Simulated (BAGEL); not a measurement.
**C2H3FO2 (SMILES O=COCF) at PBE0/6-31G(d) (density fitting with qzvpp-jkfit, spherical functions)**

Aim: the energy change on altering one bond length of C2H3FO2 at PBE0/6-31G* (density fitting with qzvpp-jkfit, spherical functions), from 2 runs. 

The results are computed with BAGEL 1.2.2.

1 further run of the same task is left out (set aside as unsound or not needed).

### Step 1. Starting point

The species is C2H3FO2 (8 atoms), meant as a singlet with charge 0. SMILES: `O=COCF`. The shape is that of a PBE0-D4/def2-TZVP optimisation. This is one conformer, not always the lowest.

Bond lengths: O1–C2 1.196 Å, C2–O3 1.334 Å, O3–C4 1.414 Å, C4–F5 1.349 Å, C2–H6 1.098 Å, C4–H7 1.092 Å, C4–H8 1.092 Å. Angles: O1–C2–O3 125.2°, C2–O3–C4 115.0°, O3–C4–F5 105.8°, O1–C2–H6 125.4°, O3–C2–H6 109.4°, O3–C4–H7 110.1°, O3–C4–H8 110.1°, F5–C4–H7 109.7°, F5–C4–H8 109.7°, H7–C4–H8 111.4°.

### Step 2. The energy at PBE0/6-31G(d) (density fitting with qzvpp-jkfit, spherical functions)

Input file input.json:

```json
{ "bagel" : [

{
  "title" : "molecule",
  "basis" : "6-31gs.json",
  "df_basis" : "qzvpp-jkfit",
  "angstrom" : true,
  "geometry" : [
    { "atom" : "O", "xyz" : [    0.561400,   -0.695600,    1.563400 ] },
    { "atom" : "C", "xyz" : [    0.375700,    0.425200,    1.190700 ] },
    { "atom" : "O", "xyz" : [   -0.041500,    0.770500,   -0.028000 ] },
    { "atom" : "C", "xyz" : [   -0.266100,   -0.310100,   -0.912300 ] },
    { "atom" : "F", "xyz" : [   -0.658800,    0.244800,   -2.077600 ] },
    { "atom" : "H", "xyz" : [    0.521600,    1.329700,    1.796700 ] },
    { "atom" : "H", "xyz" : [    0.659900,   -0.869100,   -1.063800 ] },
    { "atom" : "H", "xyz" : [   -1.060000,   -0.952500,   -0.524700 ] }
  ]
},
{
  "title" : "ks",
  "xc_func" : "pbe0"
},
{
  "title" : "print",
  "file" : "orbitals.molden",
  "orbitals" : true
}

]}
```

The basis set 6-31G* is read from a file made from the Basis Set Exchange's data (not shown).

Started as:

```
$ BAGEL_NUM_THREADS=1 BAGEL input.json > input.out
```

Output:

```text
* using 1 threads per process

  ===============================================================
  ===============================================================

  *** Geometry ***

  { "atom" : "O", "xyz" : [      1.060892,     -1.314493,      2.954398 ] },
  { "atom" : "C", "xyz" : [      0.709970,      0.803512,      2.250097 ] },
  { "atom" : "O", "xyz" : [     -0.078424,      1.456034,     -0.052912 ] },
  { "atom" : "C", "xyz" : [     -0.502856,     -0.586004,     -1.723997 ] },
  { "atom" : "F", "xyz" : [     -1.244952,      0.462605,     -3.926095 ] },
  { "atom" : "H", "xyz" : [      0.985681,      2.512769,      3.395271 ] },
  { "atom" : "H", "xyz" : [      1.247030,     -1.642361,     -2.010291 ] },
  { "atom" : "H", "xyz" : [     -2.003110,     -1.799964,     -0.991539 ] },

  Number of auxiliary basis functions:      435

  Since a DF basis is specified, we compute 2- and 3-index integrals:
    o Being stored without compression. Storage requirement is 0.020 GB

  Number of basis functions:       76
  Number of electrons      :       40

    * METHOD: MOLECULE                             0.27

  *** Kohn-Sham DFT ***

    * Removing 15225 points whose weight is below 1.00e-10
    * Grid points: 104023

  === Nuclear Repulsion ===
   177.6903050885

       - DIIS with orbital gradients will be used.

  === KS iteration (pbe0 / 6-31gs.json) ===
      0       -298.99161880          0.14357083           0.25
      1       -284.03507453          0.18984419           0.47
      2       -253.08675180          0.23980204           0.49
      3       -298.72630910          0.17935165           0.47
      4       -316.89111310          0.12642801           0.47
      5       -326.75092160          0.05089370           0.50
      6       -327.42325412          0.03494497           0.45
      7       -327.81119115          0.01832596           0.26
      8       -327.84467322          0.01551823           0.38
      9       -327.91181262          0.00895370           0.34
     10       -327.94438528          0.00200783           0.39
     11       -327.94569869          0.00032627           0.30
     12       -327.94573545          0.00012725           0.44
     13       -327.94574166          0.00003318           0.43
     14       -327.94574202          0.00000892           0.42
     15       -327.94574204          0.00000552           0.46
     16       -327.94574205          0.00000263           0.43
     17       -327.94574205          0.00000041           0.42
     18       -327.94574205          0.00000023           0.42
     19       -327.94574205          0.00000004           0.45
     20       -327.94574205          0.00000001           0.38
    * SCF iteration converged.

    * Permanent dipole moment:
           (    0.011206,    -0.146376,    -0.013119) a.u.

    * METHOD: KS                                   9.15

    * METHOD: PRINT                                0.01

  ===============================================================
```

It took 9.9 s on 1 thread of Intel Xeon 6975P-C (Granite Rapids), shared host; peak memory 0.39 GiB.

### Step 3. The distorted shape

Input file calc.json:

```json
{ "bagel" : [

{
  "title" : "molecule",
  "basis" : "6-31gs.json",
  "df_basis" : "qzvpp-jkfit",
  "angstrom" : true,
  "geometry" : [
    { "atom" : "O", "xyz" : [    0.589255,   -0.863721,    1.619305 ] },
    { "atom" : "C", "xyz" : [    0.375700,    0.425200,    1.190700 ] },
    { "atom" : "O", "xyz" : [   -0.041500,    0.770500,   -0.028000 ] },
    { "atom" : "C", "xyz" : [   -0.266100,   -0.310100,   -0.912300 ] },
    { "atom" : "F", "xyz" : [   -0.658800,    0.244800,   -2.077600 ] },
    { "atom" : "H", "xyz" : [    0.521600,    1.329700,    1.796700 ] },
    { "atom" : "H", "xyz" : [    0.659900,   -0.869100,   -1.063800 ] },
    { "atom" : "H", "xyz" : [   -1.060000,   -0.952500,   -0.524700 ] }
  ]
},
{
  "title" : "ks",
  "xc_func" : "pbe0"
},
{
  "title" : "print",
  "file" : "orbitals.molden",
  "orbitals" : true
}

]}
```

The basis set 6-31G* is read from a file made from the Basis Set Exchange's data (not shown).

Started as:

```
$ BAGEL_NUM_THREADS=1 BAGEL calc.json > calc.out
```

Output:

```text
* using 1 threads per process

  ===============================================================
  ===============================================================

  *** Geometry ***

  { "atom" : "O", "xyz" : [      1.113531,     -1.632196,      3.060043 ] },
  { "atom" : "C", "xyz" : [      0.709970,      0.803512,      2.250097 ] },
  { "atom" : "O", "xyz" : [     -0.078424,      1.456034,     -0.052912 ] },
  { "atom" : "C", "xyz" : [     -0.502856,     -0.586004,     -1.723997 ] },
  { "atom" : "F", "xyz" : [     -1.244952,      0.462605,     -3.926095 ] },
  { "atom" : "H", "xyz" : [      0.985681,      2.512769,      3.395271 ] },
  { "atom" : "H", "xyz" : [      1.247030,     -1.642361,     -2.010291 ] },
  { "atom" : "H", "xyz" : [     -2.003110,     -1.799964,     -0.991539 ] },

  Number of auxiliary basis functions:      435

  Since a DF basis is specified, we compute 2- and 3-index integrals:
    o Being stored without compression. Storage requirement is 0.020 GB

  Number of basis functions:       76
  Number of electrons      :       40

    * METHOD: MOLECULE                             0.14

  *** Kohn-Sham DFT ***

    * Removing 14947 points whose weight is below 1.00e-10
    * Grid points: 104301

  === Nuclear Repulsion ===
   173.1510063008

       - DIIS with orbital gradients will be used.

  === KS iteration (pbe0 / 6-31gs.json) ===
      0       -299.21560855          0.14523950           0.39
      1       -261.62196125          0.18759944           0.37
      2       -252.95490272          0.22550552           0.36
      3       -319.22962988          0.11070688           0.45
      4       -313.75106449          0.13660062           0.31
      5       -327.10722751          0.04356163           0.33
      6       -327.33241334          0.03736731           0.32
      7       -327.79558644          0.01807397           0.27
      8       -327.87844666          0.00905055           0.24
      9       -327.88604991          0.00843452           0.38
     10       -327.91111078          0.00159680           0.38
     11       -327.91202702          0.00019320           0.37
     12       -327.91204045          0.00005997           0.39
     13       -327.91204140          0.00003856           0.41
     14       -327.91204193          0.00001017           0.39
     15       -327.91204197          0.00000327           0.41
     16       -327.91204197          0.00000068           0.44
     17       -327.91204197          0.00000028           0.41
     18       -327.91204197          0.00000012           0.30
     19       -327.91204197          0.00000003           0.31
     20       -327.91204197          0.00000002           0.30
     21       -327.91204197          0.00000001           0.30
    * SCF iteration converged.

    * Permanent dipole moment:
           (    0.086993,    -0.397693,     0.175078) a.u.

    * METHOD: KS                                   8.33

    * METHOD: PRINT                                0.01

  ===============================================================
```

Wall time 8.7 s (1 thread of Intel Xeon 6975P-C (Granite Rapids), shared host); peak memory 0.39 GiB.

### Step 4. What came out

Level: PBE0/6-31G* (density fitting with qzvpp-jkfit, spherical functions).

| quantity | value |
| --- | --- |
| first shape: total energy | -327.94574 Eh |
| first shape: dipole moment | 0.37 D |
| first shape: HOMO energy | -8.42 eV |
| first shape: LUMO energy | 0.08 eV |
| first shape: HOMO–LUMO gap | 8.50 eV |
| distorted shape: total energy | -327.91204 Eh |
| distorted shape: dipole moment | 1.13 D |
| distorted shape: HOMO energy | -8.01 eV |
| distorted shape: LUMO energy | -1.08 eV |
| distorted shape: HOMO–LUMO gap | 6.93 eV |
| energy change with the O1–C2 bond stretched from 1.196 to 1.375 Å | 0.917 eV |

In words: With the O1–C2 bond stretched from 1.196 to 1.375 Å the energy rises by 0.92 eV (88.5 kJ/mol). The first shape isn't relaxed at this level, so the change isn't measured from a minimum.
